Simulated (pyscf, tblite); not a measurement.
## Routes from O=SiH–OH (SMILES O=[SiH]O) + HCl (SMILES Cl)

Candidate steps break at most two bonds and form at most two, except row 4, which breaks three (Si–H, O–H and H–Cl) and forms two (H–H and a new H–Cl). In row 3 the hydroxyl H and the H of HCl change places, so the products equal the reactants. Each was searched with GFN2-xTB (tblite) first. PySCF, gas phase, ωB97X-D3(BJ)/def2-SVP geometries. Energies: ωB97M-D3(BJ)/def2-TZVP, kcal/mol, from the separated reactants, singlet surface; ΔG‡ with ideal gas, 1 atm, RRHO with modes under 100 cm⁻¹ raised to 100, one conformer, R ln 2 for chiral ones without a mode under 150 cm⁻¹.

```
products                           type   ΔE‡     ΔE  ΔG‡ 298 K  ΔG‡ 900 K  ν‡ (cm⁻¹)
-----------------  --------------------  ----  -----  ---------  ---------  ---------
O=SiH–Cl + H₂O     four-centre exchange   5.8   +7.1          –          –       807i
O=Si(OH)–Cl + H₂   four-centre exchange  21.9  -16.5       30.4       49.9      1153i
O=SiH–OH + HCl     four-centre exchange  37.0    0.0       44.5       63.4      1542i
O=Si=O + H₂ + HCl       multi-bond step  49.7  +51.1          –          –       798i
```

A dash marks a saddle under its separated products, where this table gives no free-energy barrier. Row 1: On the reactant side the descent ends in a complex, 5.0 kcal/mol under the separated species and 9.1 kcal/mol under the saddle at ωB97X-D3(BJ)/def2-TZVP. On the product side the descent ends in an adduct with a O–Si contact, 24.2 kcal/mol under the separated species and 23.1 kcal/mol under the saddle at ωB97X-D3(BJ)/def2-TZVP. Row 2: On the reactant side the descent ends in a complex (not fully relaxed), 5.8 kcal/mol under the separated species and 26.2 kcal/mol under the saddle at ωB97X-D3(BJ)/def2-TZVP. Row 4: On the product side the descent ends in a bound adduct, 8.8 kcal/mol under the separated species and 5.6 kcal/mol under the saddle at ωB97X-D3(BJ)/def2-TZVP. 

Candidates for which no direct saddle was found, with how the search ended (this doesn't prove that none exists):
- HO–SiH(OH)–Cl: search ended without exactly one imaginary mode
- HO–Si:–OH + HCl: saddle found joins the same species on both sides

Plain bond fissions and candidates not yet searched are not listed, and one of them may be faster. Each barrier is that of the saddle found; lower ones may exist.
